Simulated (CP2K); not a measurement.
# PM6 run of AlSiH5 (SMILES [AlH2][SiH3])

What is the energy difference between two shapes of AlSiH5 at PM6? The job is set up through an ASE script.

Program for the calculation: CP2K 2026.2.

1 further run of the same task is left out (set aside as unsound or not needed).

## (1) The system as given

The species is AlSiH5 (7 atoms), meant as a singlet with charge 0. As SMILES, `[AlH2][SiH3]`. The shape comes from GFN2-xTB, which is rough for such elements, and wasn't checked as a minimum.

Bond lengths: Al1–Si2 2.421 Å, Al1–H3 1.567 Å, Al1–H4 1.566 Å, Si2–H5 1.482 Å, Si2–H6 1.482 Å, Si2–H7 1.482 Å. Angles: Al1–Si2–H5 115.3°, Al1–Si2–H6 115.4°, Al1–Si2–H7 113.1°, Si2–Al1–H3 125.3°, Si2–Al1–H4 126.7°, H5–Si2–H6 103.7°, H5–Si2–H7 104.0°, H6–Si2–H7 104.0°, H3–Al1–H4 108.0°.

## (2) Energy and forces at PM6

Input file molecule.xyz:

```xyz
7

Al    -0.349580    -1.337310     0.083620
Si     0.247450     1.004200    -0.068100
H      0.595920    -2.482110     0.583180
H     -1.729510    -1.977090    -0.290380
H      0.160390     1.592070    -1.425390
H     -0.566460     1.921680     0.763430
H      1.641780     1.278570     0.353650
```

Input file job.py:

```python
import numpy as np
from ase.io import read
from ase.calculators.cp2k import CP2K

atoms = read("molecule.xyz")
atoms.set_cell([19.4, 20.4, 18.2])
atoms.center()
template = """
&FORCE_EVAL
 METHOD QS
 &DFT
  &QS
   METHOD PM6
   EPS_DEFAULT 1.0E-10
   &SE
    &COULOMB
     CUTOFF [angstrom] 50
     RC_RANGE [angstrom] 0
    &END COULOMB
    &EXCHANGE
     CUTOFF [angstrom] 50
     RC_RANGE [angstrom] 0
    &END EXCHANGE
   &END SE
  &END QS
  &POISSON
   PERIODIC NONE
   POISSON_SOLVER ANALYTIC
  &END POISSON
  &SCF
   SCF_GUESS ATOMIC
   EPS_SCF 1.0E-06
   MAX_SCF 30
   &OT
    MINIMIZER DIIS
    PRECONDITIONER FULL_SINGLE_INVERSE
   &END OT
   &OUTER_SCF
    EPS_SCF 1.0E-06
    MAX_SCF 5
   &END OUTER_SCF
  &END SCF
  # extra output
  &PRINT
   &MOMENTS
    PERIODIC F
    REFERENCE COM
    MAX_MOMENT 1
   &END MOMENTS
   &MO_CUBES
    NLUMO 5
    NHOMO -1
    WRITE_CUBE F
   &END MO_CUBES
   &HIRSHFELD OFF
   &END HIRSHFELD
  &END PRINT
 &END DFT
 &SUBSYS
 &END SUBSYS
&END FORCE_EVAL
"""
calc = CP2K(command="cp2k.psmp -s", label="qs", inp=template, basis_set=None, basis_set_file=None, potential_file=None, pseudo_potential=None, xc=None, cutoff=None, max_scf=None, charge=None, uks=False,
            force_eval_method=None, print_level="LOW", poisson_solver=None, stress_tensor=False)
atoms.calc = calc
e = atoms.get_potential_energy()
f = atoms.get_forces()
print(f"energy = {e:.6f} eV")
print("forces (eV/angstrom):")
for s, v in zip(atoms.get_chemical_symbols(), f):
    print(f"{s:2s} {v[0]:10.5f} {v[1]:10.5f} {v[2]:10.5f}")
```

The run is started by

```sh
$ OMP_NUM_THREADS=1 python job.py
```

Standard output:

```text
energy = -191.801045 eV
forces (eV/angstrom):
Al    1.17340    4.75215   -0.31389
Si   -0.89409   -3.95176    0.28922
H     0.44335   -0.04383    0.15687
H    -0.41971    0.15840   -0.16956
H    -0.18176   -0.33350   -0.47157
H    -0.45313   -0.21462    0.34324
H     0.33194   -0.36684    0.16568
```

qs.out:

```text
CP2K| version string:                                       CP2K version 2026.2
 CP2K| Input file name                                                    qs.inp

 GLOBAL| Basis set file name                                           BASIS_SET
 GLOBAL| Potential file name                                           POTENTIAL
 GLOBAL| Coordinate file name                                      __STD_INPUT__
 GLOBAL| Method name                                                        CP2K
 GLOBAL| Project name                                                         qs
 GLOBAL| Run type                                                   ENERGY_FORCE
 GLOBAL| FFT library                                                       FFTW3
 GLOBAL| Diagonalization library                                       ScaLAPACK
 GLOBAL| Global print level                                                  LOW
 GLOBAL| Total number of message passing processes                             1
 GLOBAL| Number of threads for this process                                    1
 GLOBAL| CPU model name                                                  UNKNOWN

 GENERATE|  Preliminary Number of Bonds generated:                             0
 GENERATE|  Achieved consistency in connectivity generation.

 *** WARNING in qs_kind_types.F:2264 :: Information provided in the input ***
 *** file regarding BASIS for KIND <Al> will be ignored!                  ***

 *** WARNING in qs_kind_types.F:2264 :: Information provided in the input ***
 *** file regarding BASIS for KIND <Si> will be ignored!                  ***

 *** WARNING in qs_kind_types.F:2264 :: Information provided in the input ***
 *** file regarding BASIS for KIND <H> will be ignored!                   ***

                                   2008 - 2015

 SEMIEMPIRICAL|                             Coulomb Integral cutoff/taper values
 SEMIEMPIRICAL| Cutoff [a.u.]                                             94.486
 SEMIEMPIRICAL| Taper  [a.u.]                                             94.486
 SEMIEMPIRICAL| Range  [a.u.]                                              0.000

 SEMIEMPIRICAL|                            Exchange Integral cutoff/taper values
 SEMIEMPIRICAL| Cutoff [a.u.]                                             94.486
 SEMIEMPIRICAL| Taper  [a.u.]                                             94.486
 SEMIEMPIRICAL| Range  [a.u.]                                              0.000

 TOTAL NUMBERS AND MAXIMUM NUMBERS

  Total number of            - Atomic kinds:                                   3
                             - Atoms:                                          7
                             - Shell sets:                                    11
                             - Shells:                                        11
                             - Primitive Cartesian functions:                 66
                             - Cartesian basis functions:                     25
                             - Spherical basis functions:                     23

  Maximum angular momentum of the orbital basis functions:                     2

 SCF PARAMETERS         Density guess:                                    ATOMIC
                        --------------------------------------------------------
                        max_scf:                                              30
                        max_scf_history:                                       0
                        max_diis:                                              4
                        --------------------------------------------------------
                        eps_scf:                                        1.00E-06
                        eps_scf_history:                                0.00E+00
                        eps_diis:                                       0.00E+00
                        eps_eigval:                                     1.00E-05
                        --------------------------------------------------------
                        level_shift [a.u.]:                             0.000000
                        --------------------------------------------------------
                        Outer loop SCF in use
                        No variables optimised in outer loop
                        eps_scf                                         1.00E-06
                        max_scf                                                5
                        No outer loop optimization
                        step_size                                       5.00E-01

 Extrapolation method: initial_guess

 Number of electrons:                                                         12
 Number of occupied orbitals:                                                  6
 Number of molecular orbitals:                                                 6

 Number of orbital functions:                                                 23
 Number of independent orbital functions:                                     23

 SCF WAVEFUNCTION OPTIMIZATION

  ----------------------------------- OT ---------------------------------------
  Minimizer      : DIIS                : direct inversion
                                         in the iterative subspace
                                         using   7 DIIS vectors
                                         safer DIIS on
  Preconditioner : FULL_SINGLE_INVERSE : inversion of
                                         H + eS - 2*(Sc)(c^T*H*c+const)(Sc)^T
  Precond_solver : DEFAULT
  stepsize       :    0.08000000                  energy_gap     :    0.08000000
  eps_taylor     :   0.10000E-15                  max_taylor     :             4
  ----------------------------------- OT ---------------------------------------

  Step     Update method      Time    Convergence         Total energy    Change
  ------------------------------------------------------------------------------
     1 OT DIIS     0.80E-01    0.0     0.29215424        -4.4956084536 -4.50E+00
     2 OT DIIS     0.80E-01    0.0     0.24368406        -5.2802174365 -7.85E-01
     3 OT DIIS     0.80E-01    0.0     0.24662085        -5.8133214761 -5.33E-01
     4 OT DIIS     0.80E-01    0.0     0.22557794        -6.1483808354 -3.35E-01
     5 OT DIIS     0.80E-01    0.0     0.22708874        -6.3985889987 -2.50E-01
     6 OT DIIS     0.80E-01    0.0     0.15284116        -6.7314661440 -3.33E-01
     7 OT DIIS     0.80E-01    0.0     0.19304243        -6.8526349392 -1.21E-01
     8 OT DIIS     0.80E-01    0.0     0.10725513        -6.9084245843 -5.58E-02
     9 OT DIIS     0.80E-01    0.0     0.21710940        -6.7337776238  1.75E-01
    10 OT DIIS     0.80E-01    0.0     0.02970976        -7.0344488286 -3.01E-01
    11 OT DIIS     0.80E-01    0.0     0.01941699        -7.0377667297 -3.32E-03
    12 OT DIIS     0.80E-01    0.0     0.00961008        -7.0445244086 -6.76E-03
    13 OT DIIS     0.80E-01    0.0     0.00906618        -7.0460220175 -1.50E-03
    14 OT DIIS     0.80E-01    0.0     0.00423893        -7.0472235321 -1.20E-03
    15 OT DIIS     0.80E-01    0.0     0.00461584        -7.0476756629 -4.52E-04
    16 OT DIIS     0.80E-01    0.0     0.00306089        -7.0479424191 -2.67E-04
    17 OT DIIS     0.80E-01    0.0     0.00176654        -7.0481942414 -2.52E-04
    18 OT DIIS     0.80E-01    0.0     0.00145062        -7.0483005376 -1.06E-04
    19 OT DIIS     0.80E-01    0.0     0.00113656        -7.0484009232 -1.00E-04
    20 OT DIIS     0.80E-01    0.0     0.00084526        -7.0484731525 -7.22E-05
    21 OT DIIS     0.80E-01    0.0     0.00064262        -7.0485130010 -3.98E-05
    22 OT DIIS     0.80E-01    0.0     0.00045016        -7.0485381715 -2.52E-05
    23 OT DIIS     0.80E-01    0.0     0.00030335        -7.0485501912 -1.20E-05
    24 OT DIIS     0.80E-01    0.0     0.00024928        -7.0485531828 -2.99E-06
    25 OT DIIS     0.80E-01    0.0     0.00016319        -7.0485563151 -3.13E-06
    26 OT DIIS     0.80E-01    0.0     0.00013110        -7.0485572021 -8.87E-07
    27 OT DIIS     0.80E-01    0.0     0.00010641        -7.0485578106 -6.08E-07
    28 OT DIIS     0.80E-01    0.0     0.00008857        -7.0485581987 -3.88E-07
    29 OT DIIS     0.80E-01    0.0     0.00006470        -7.0485585867 -3.88E-07
    30 OT DIIS     0.80E-01    0.0     0.00005017        -7.0485587581 -1.71E-07

  Leaving inner SCF loop after reaching    30 steps.

  Core-core repulsion energy [eV]:                            288.14003022649501
  Core Hamiltonian energy [eV]:                              -268.64250944423316
  Two-electron integral energy [eV]:                         -422.59711756997444
  Electronic energy [eV]:                                    -479.94106822922038

  Total energy [eV]:                                         -191.80103800272536

  Atomic reference energy [eV]:                               192.16911165935494
  Heat of formation [kcal/mol]:                                 8.48798083686974

  outer SCF iter =    1 RMS gradient =   0.50E-04 energy =         -7.0485587581

  ----------------------------------- OT ---------------------------------------
  Minimizer      : DIIS                : direct inversion
                                         in the iterative subspace
                                         using   7 DIIS vectors
                                         safer DIIS on
  Preconditioner : FULL_SINGLE_INVERSE : inversion of
                                         H + eS - 2*(Sc)(c^T*H*c+const)(Sc)^T
  Precond_solver : DEFAULT
  stepsize       :    0.08000000                  energy_gap     :    0.08000000
  eps_taylor     :   0.10000E-15                  max_taylor     :             4
  ----------------------------------- OT ---------------------------------------

  Step     Update method      Time    Convergence         Total energy    Change
  ------------------------------------------------------------------------------
     1 OT DIIS     0.80E-01    0.0     0.00007360        -7.0485588399 -8.18E-08
     2 OT DIIS     0.80E-01    0.0     0.00006102        -7.0485588945 -5.46E-08
     3 OT DIIS     0.80E-01    0.0     0.00001749        -7.0485590165 -1.22E-07
     4 OT DIIS     0.80E-01    0.0     0.00000654        -7.0485590276 -1.11E-08
     5 OT DIIS     0.80E-01    0.0     0.00000206        -7.0485590293 -1.74E-09
     6 OT DIIS     0.80E-01    0.0     0.00000069        -7.0485590295 -1.64E-10

  *** SCF run converged in     6 steps ***

  Core-core repulsion energy [eV]:                            288.14003022649501
  Core Hamiltonian energy [eV]:                              -268.63895150488628
  Two-electron integral energy [eV]:                         -422.60424821720557
  Electronic energy [eV]:                                    -479.94107561348909

  Total energy [eV]:                                         -191.80104538699402

  Atomic reference energy [eV]:                               192.16911165935494
  Heat of formation [kcal/mol]:                                 8.48781055157575

  outer SCF iter =    2 RMS gradient =   0.69E-06 energy =         -7.0485590295
  outer SCF loop converged in   2 iterations or   36 steps

 SE_DIPOLE| Dipole type                                             non-periodic
 SE_DIPOLE| Moment [a.u.]           0.01606923      -0.04704338       0.01258825
 SE_DIPOLE| Moment [Debye]          0.04084392      -0.11957234       0.03199614
 SE_DIPOLE| Derivative [a.u.]       0.00000000       0.00000000       0.00000000

 *** WARNING in qs_scf_post_se.F:140 :: Printing of MO cube files not ***
 *** implemented for Semi-Empirical method.                           ***

 ENERGY| Total FORCE_EVAL ( QS ) energy [hartree]             -7.048559029498384

 -------------------------------------------------------------------------------
 -                                                                             -
 -                                T I M I N G                                  -
 -                                                                             -
 -------------------------------------------------------------------------------
 SUBROUTINE                       CALLS  ASD         SELF TIME        TOTAL TIME
                                MAXIMUM       AVERAGE  MAXIMUM  AVERAGE  MAXIMUM
 CP2K                                 1  1.0    0.038    0.038    0.349    0.349
 qs_forces                            1  2.0    0.000    0.000    0.300    0.300
 qs_energies                          1  3.0    0.000    0.000    0.296    0.296
 scf_env_do_scf                       1  4.0    0.000    0.000    0.293    0.293
 scf_env_do_scf_inner_loop           36  5.0    0.002    0.002    0.283    0.283
 qs_scf_new_mos                      36  6.0    0.000    0.000    0.254    0.254
 qs_scf_loop_do_ot                   36  7.0    0.000    0.000    0.254    0.254
 ot_scf_mini                         36  8.0    0.000    0.000    0.242    0.242
 dbcsr_multiply_generic             715 11.1    0.014    0.014    0.222    0.222
 ot_mini                             36  9.0    0.000    0.000    0.165    0.165
 qs_ot_get_derivative                36 10.0    0.000    0.000    0.137    0.137
 qs_ot_get_derivative_diag           29 11.0    0.000    0.000    0.093    0.093
 make_m2s                          1430 12.1    0.007    0.007    0.088    0.088
 multiply_cannon                    715 12.1    0.041    0.041    0.067    0.067
 qs_ot_get_p                         38  8.9    0.000    0.000    0.053    0.053
 -------------------------------------------------------------------------------

 -------------------------------------------------------------------------------
```

It took 1.1 s on 1 thread of Arm Neoverse V1, shared host.

[end of part 1 of 2]
